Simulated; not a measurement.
Relaxing BRu3

The calculation used DFT PBE, scalar-relativistic, plane waves, PAW.

BRu3 was placed on the TiAl3 (D0_22) structure type (I4/mmm, No. 139), with B in place of Ti, Ru in place of Al, at a guessed volume.

Input of the last, converged step (default PAW datasets):

```yaml
crystal:
  lattice:
    - [-1.7842249076, 1.7842249076, 3.8607888397]
    - [1.7842249076, -1.7842249076, 3.8607888397]
    - [1.7842249076, 1.7842249076, -3.8607888397]
  atoms:
    - { symbol: B, position: [0.0, 0.0, 0.0] }
    - { symbol: Ru, position: [0.5, 0.5, 0.0] }
    - { symbol: Ru, position: [0.25, 0.75, 0.5] }
    - { symbol: Ru, position: [0.75, 0.25, 0.5] }
basis:
  ecutwfc: 420
kpoints:
  mp_grid: { grid: [18, 18, 18] }
hamiltonian:
  xc: pbe
scf:
  occupations: { method: gaussian, width: 0.1 }
output:
  forces: true
  stress: true
  eigenvalues: true
relax:
  adjacent_minimum: "off"
  f_tol: 0.01
  max_steps: 80
  cell: { stress_tol: 0.05 }
```

Launched as:

```bash
dft run input.yaml --threads 1 --pin off --max-ram 2560MiB --backend cpu --events-out ev --progress --plain --runs-dir out
```

The run took 2.1 min on 1 thread of Arm Neoverse V1, with other jobs on the host, peak memory 0.78 GiB.

The program printed at the end:

```
SCF converged after 7 iterations
Free energy (F): -17790.156638 eV
Harris-Foulkes:  -17790.156638 eV  (|F-HF|=0.00e0)
Internal energy: -17790.134856 eV  (E = F + TS)
E sigma→0 (E₀):  -17790.145747 eV
Entropy (-TS):   -0.021782 eV (-5.445 meV/atom)
Fermi energy:    21.085109 eV
--- Per-component energies (eV) ---
  E_band       = -231.361130
  E_kinetic    = 1589.693069
  E_local      = -4428.221056  (includes V_loc(G=0)·N_el)
  E_nonlocal   = 1044.251200
  E_hartree    = 1493.412558
  E_xc         = -602.412804
  E_vxc        = -754.143216  (∫ρ·V_xc dr)
  E_paw        = -10462.194013  (= ΣΔE_a)
  E_vpaw       = -669.765684  (= ΣTr[D̂ρ^β])
  E_aug_tail   = -0.000558  (compensation charges beyond the density's cutoff)
  E_ewald      = -6424.663251
  E_smearing   = -0.021782  (= −TS)
  E_closure    = 0.000000  (closes the sum)
  Σ components = -17790.156638   (vs F -17790.156638, Δ=0.00e0)
--- Forces (eV/Å), atoms counted from 1 ---
  atom   1  B      0.00000000     0.00000000     0.00000000
  atom   2  Ru     0.00000000     0.00000000     0.00000000
  atom   3  Ru     0.00000000     0.00000000     0.00000000
  atom   4  Ru     0.00000000     0.00000000     0.00000000
  max |Σ_I F_I| component: 3.47e-17 eV/Å
--- Stress (GPa, compression-positive) ---
        0.036160       0.000000       0.000000
        0.000000       0.036160       0.000000
        0.000000       0.000000      -0.004343
  P = ⅓ Tr σ = 0.0227 GPa (0.227 kbar)
--- Relaxed structure (2 steps of the walk, 2 accepted, 1 SCFs on fresh bases) ---
  F+E_penalty+E_count = -17790.15663769 eV   max|allowed force component| = 8.674e-18 eV/Å   (the final SCF, on the basis selected at the relaxed cell)
  cell:  # Å, volume = 49.1593 Å³
    - [-1.785097, 1.785097, 3.856758]
    - [1.785097, -1.785097, 3.856758]
    - [1.785097, 1.785097, -3.856758]
  atoms:
    - { symbol: B, position: [0.000000, 0.000000, 0.000000] }
    - { symbol: Ru, position: [0.5, 0.5, 0.000000] }
    - { symbol: Ru, position: [0.250000, 0.75, 0.5] }
    - { symbol: Ru, position: [0.75, 0.250000, 0.5] }
```

Total energies depend on the potentials used, so only differences within one code and one set of settings carry meaning.

The result has space group I4/mmm (No. 139). Around B lie 12 Ru at 2.52–2.63 Å; Ru on Wyckoff site b (1 atom of the primitive cell) has 4 B at 2.52 Å and 8 Ru at 2.63 Å; Ru on Wyckoff site d (2 atoms of the primitive cell) has 8 Ru at 2.52–2.63 Å and 4 B at 2.63 Å.

Against the elements it lies at 0.46 eV/atom. Energies over the elements count from the elements' standard structures at the same level, with no empirical corrections.

The k mesh leaves about 4 meV/atom of noise in metals.

Symmetry constrained the relaxation, so the result can be a saddle point.